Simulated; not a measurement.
Gas-phase electronic energies from the program, PBE0-D4/def2-TZVP geometries. CBS: MP2 limit from def2 TZ/QZ plus the TZ coupled-cluster correction, frozen cores. This one scheme is used for every species. Double bonds are as drawn, so ΔE can hold a change between cis and trans. DFT in def2-TZVPP. B3LYP here is the variant with VWN-RPA as its local correlation; programs differ in this. HSE06 is defined as in plane-wave codes. Each species was taken in one conformer, which may not be the lowest.

Consider the substitution at a C–C bond: `O/C=C(/O)CF` + NH₃ → `N/C(O)=C\O` + fluoromethane.

`O/C=C(/O)CF`:

Cartesian coordinates in Å:
```
O 0.123 -2.065 0.378
C 0.640 -1.019 -0.316
C 0.263 0.258 -0.289
O 0.860 1.243 -1.035
C -0.833 0.874 0.513
F -1.495 -0.067 1.288
H -0.603 -1.743 0.924
H 1.464 -1.326 -0.954
H 1.580 0.864 -1.547
H -0.431 1.640 1.184
H -1.570 1.343 -0.148
```

NH₃:

Z-matrix (Å, degrees):
```
N
H 1 1.013
H 1 1.013 2 107.1
H 1 1.013 2 107.1 3 -114.5
```

`N/C(O)=C\O`:

Cartesian coordinates in Å:
```
N 0.886 0.457 -0.867
C 0.259 -0.087 0.266
O 1.108 -0.436 1.287
C -1.065 -0.226 0.280
O -1.859 0.137 -0.758
H 1.544 -0.198 -1.278
H 1.397 1.302 -0.638
H 0.596 -0.796 2.019
H -1.613 -0.637 1.120
H -1.254 0.484 -1.431
```

`CF`:

Z-matrix (Å, degrees):
```
C
F 1 1.376
H 1 1.092 2 109.1
H 1 1.092 2 109.1 3 -120.0
H 1 1.092 2 109.1 3 120.0
```

| level | ΔE (kJ/mol) | difference from CCSD(T)/CBS |
| --- | --- | --- |
| revPBE-D4 | 7.6 | -8.4 |
| r2SCAN-D4 | 12.8 | -3.2 |
| B3LYP-D4 | 11.0 | -5.0 |
| HSE06-D4 | 9.8 | -6.2 |
| CAM-B3LYP-D4 | 11.7 | -4.3 |
| r2SCAN | 12.4 | -3.6 |
| CCSD(T)/def2-SVP | 7.0 | -9.0 |
| CCSD(T)/def2-TZVPP | 14.5 | -1.5 |
| HF/def2-QZVPP | 10.2 | -5.8 |
| SCS-MP2/def2-QZVPP | 14.1 | -1.9 |
| CCSD(T)/CBS | 16.0 | 0 |

Largest T1 diagnostic among the species: 0.012.

From BLYP to BHLYP (50 % exact exchange), in def2-TZVPP and without D4, ΔE moves by +3.3 kJ/mol. At CCSD(T), def2-SVP lies −9.0 kJ/mol from the extrapolated value and def2-TZVPP −1.5 kJ/mol. Leaving LDA and LC-ωPBE aside and taking each functional with its dispersion term where it has one, the values, not all of them listed here, spread over 7.6 kJ/mol, from revPBE-D4 to B97M-V.

CCSD(T)/CBS has its own doubt, a few kJ/mol and more with outer-core shells, so smaller differences from it don't rank the levels.

Wall-clock times of runs on species here (4 to 11 atoms): HSE06-D4/def2-TZVPP single point, 0.65 s on 2 threads; CAM-B3LYP-D4/def2-TZVPP single point (4 runs), 0.56 to 3.6 s each on 2 to 4 threads; B3LYP-D4/def2-TZVPP single point (4 runs), 0.8 to 4.6 s each on 2 to 4 threads; CCSD(T)/def2-SVP single point (4 runs), 0.25 to 6 s each on 2 to 4 threads; CCSD(T)/def2-QZVPP single point (2 runs), 10 to 16 s each on 2 threads; CCSD(T)/def2-TZVPP single point (4 runs), 1.5 s to 2.6 min each on 2 to 4 threads. They ran on various AMD EPYC and Arm Neoverse processors (where recorded). Some hosts were shared, so the times are rough. The program was a development build.
